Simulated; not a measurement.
**Cohesive energy of cubic ReO₃ at several levels of theory**

No measured value is used here.

```json
[
 {"level (code)": "LDA", "value (eV/atom)": "___", "cell (Å³/atom)": "12.91"},
 {"level (code)": "PBE", "value (eV/atom)": "5.97", "cell (Å³/atom)": "13.45"},
 {"level (code)": "revPBE", "value (eV/atom)": "___", "cell (Å³/atom)": "13.60"},
 {"level (code)": "PBE-D3(BJ)", "value (eV/atom)": "6.12", "cell (Å³/atom)": "13.34"},
 {"level (code)": "PBEsol-D3(BJ)", "value (eV/atom)": "6.60", "cell (Å³/atom)": "13.07"},
 {"level (code)": "r²SCAN+rVV10", "value (eV/atom)": "5.91", "cell (Å³/atom)": "13.09"},
 {"level (code)": "B3LYP (VWN-RPA form)", "value (eV/atom)": "5.26", "cell (Å³/atom)": "13.27"},
 {"level (code)": "Hartree–Fock", "value (eV/atom)": "1.71", "cell (Å³/atom)": "12.53"}
]
```

Problem. Complete the blanks.

Solution. 
- LDA, value (eV/atom): 7.27
- revPBE, value (eV/atom): 5.53

Free atoms are spin-polarised, in the lowest state found; at levels without +SOC their spin–orbit coupling is left out.  Density-functional levels without +SOC have no spin–orbit coupling, which shifts binding energies of heavy elements. B3LYP (VWN-RPA form), Hartree–Fock: the run has no spin polarisation, so it can have missed a magnetic state. B3LYP (VWN-RPA form), Hartree–Fock: the free atom's electronic state is in doubt. Each level is taken at its own relaxed cell. Cutoffs and k meshes differ between the levels. The program's density-functional and Hartree–Fock values are scalar-relativistic unless marked +SOC, with PAW data made under PBE.
